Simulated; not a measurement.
Job for the program: U-PBE/cc-pVTZ on FHO (SMILES OF), a point of a bond scan (R = 1.286 Å).

Input:
```yaml
crystal:
  periodic: [false, false, false]
  atoms:
    - {symbol: O, position_ang: [-0.59212445, 0.38933346, 0.00000000]}
    - {symbol: F, position_ang: [0.53305178, -0.23441136, 0.00000000]}
    - {symbol: H, position_ang: [-1.18564668, -0.38122069, 0.00000000]}
basis:
  gaussian:
    orbitals: cc-pVTZ
hamiltonian:
  xc: {name: PBE}
magnetization: {spin_polarized: true, initial_magnetization: 0}
```

Program output:

```
WARN dft: RAYON_NUM_THREADS=2 ignored (pool sized by the plan → 2); use --threads N
Functional definition: PBE
integrals: 0.01 GiB planned
373 factors; their error is unknown
mean field: 0.16 GiB planned
mean field evaluation 1: about -4771.5727 eV, gradient 2.6e1 eV
mean field evaluation 2: about -4768.2962 eV, gradient 4.0e1 eV
mean field evaluation 4: about -4773.4732 eV, gradient 2.3e0 eV
mean field evaluation 8: about -4773.4691 eV, gradient 1.4e-2 eV
mean field -4773.46907641 eV, -175.4217529847 hartree, gradient 2.5e-5 eV, S^2 0.000000; 0 other end points of the search recorded, 0 dependent functions left out
reference -4773.46908971 eV, -175.4217534732 hartree; 9, 9 occupied and 65, 65 virtual orbitals, 373 factors
Total energy: -4773.46908971 eV, -175.4217534732 hartree
```

Self-consistency was reached.

Cost: roughly 1.3 core-seconds.
